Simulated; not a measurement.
The S1–H2 bond of H2S (SMILES S) is stretched (multiplicity 1, the rest rigid).
Geometry at rest (charge 0, multiplicity 1):
```json
[
 {"atom": "S", "x (Å)": "-0.0004", "y (Å)": "0.1031", "z (Å)": "0.0000"},
 {"atom": "H", "x (Å)": "-0.9673", "y (Å)": "-0.8283", "z (Å)": "0.0000"},
 {"atom": "H", "x (Å)": "0.9732", "y (Å)": "-0.8214", "z (Å)": "0.0000"}
]
```

Cores are frozen in the correlated methods.

The values were computed with an electronic-structure code (Gaussian orbitals). Each number belongs to the level named beside it.

FIC-MRCISD+Q on CASSCF(4,3)/cc-pV(T+d)Z, total energies (hartree):

| R (Å) | CASSCF | MRCISD | weight c² of the reference |
|---|---|---|---|
| 1.343 | -398.731116 | -398.921335 | 0.92336 |
| 2.350 | -398.629661 | -398.807970 | 0.92306 |
| 4.296 | -398.600431 | -398.774445 | 0.92453 |

### Question
Add the Davidson correction (E_MRCISD − E_CASSCF)(1 − c²)/c² and give the energies above the first point at the three levels.

### Answer

Corrections (hartree): -0.015789, -0.014862, -0.014206. Above the first point (kcal/mol):
- R = 2.350 Å: CASSCF 63.7, MRCISD 71.1, with the correction 71.7
- R = 4.296 Å: CASSCF 82.0, MRCISD 92.2, with the correction 93.2

Doubts at one or more of the structures used: active orbitals that take no part (FIC-MRCISD+Q on CASSCF(4,3)/cc-pV(T+d)Z).

The program is a first-principles code.
